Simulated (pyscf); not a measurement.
`[O]=[Zr]` [singlet] + `[CH4]` → `[CH3][Zr][OH]` [singlet], an addition across a multiple bond or ene-type step (singlet surface; C–H broken, C–Zr, H–O formed). PySCF, gas phase, ωB97X-D3(BJ)/def2-SVP geometries. Correlated levels are frozen-core, on RHF or UHF. ΔMP2 is the change of the MP2 total energy from the triple- to the quadruple-zeta basis. Energies in eV from the separated reactants.

Small-basis levels: PySCF, no dispersion term, spherical d functions. 

### Question
Quick B3LYP/6-31G*+LANL2DZ single points give ΔE‡ = 1.39 eV and ΔE = -0.09 eV. What does CCSD(T)/def2-TZVPP + ΔMP2(QZVPP) give, and how far is the quick result from it?

### Answer
CCSD(T)/def2-TZVPP + ΔMP2(QZVPP) gives ΔE‡ = 1.32 eV and ΔE = -0.10 eV. B3LYP/6-31G*+LANL2DZ lies 0.07 eV over it in the barrier and within about 0.01 eV of it in the reaction energy, so on this step the two levels agree to within 0.1 eV. CCSD(T)/def2-TZVPP + ΔMP2(QZVPP) has limits of its own. On the reactant side the descent ends in an adduct with a C–Zr contact, 0.03 eV under the separated species and 1.23 eV under the saddle at ωB97X-D3(BJ)/def2-TZVP. What is counted as formed (C–Zr) is already present as a longer contact in the reactant adduct; forming that adduct is a step of its own. At the saddle there is also a short H–Zr contact that neither side keeps. At ωB97X-D3(BJ) the barrier from the zero used here is 1.20 eV. The triplet state of H₃C–Zr–OH is not in these data and may lie lower than the singlet used here. One saddle was located; it need not be the lowest between these sides. 3 of the closed-shell references are unstable towards spin polarisation; treat their single-reference values with care. The CCSD(T) − MP2 part came from the unnamed code, without density fitting, on the same reference. The frozen core leaves the outer d or s,p core shells of the metals and heavy elements correlated in the MP2 and CC values, and def2-TZVPP describes them poorly, which can shift differences by a few kcal/mol. Elements past Kr carry the def2 core potentials, without spin-orbit coupling.
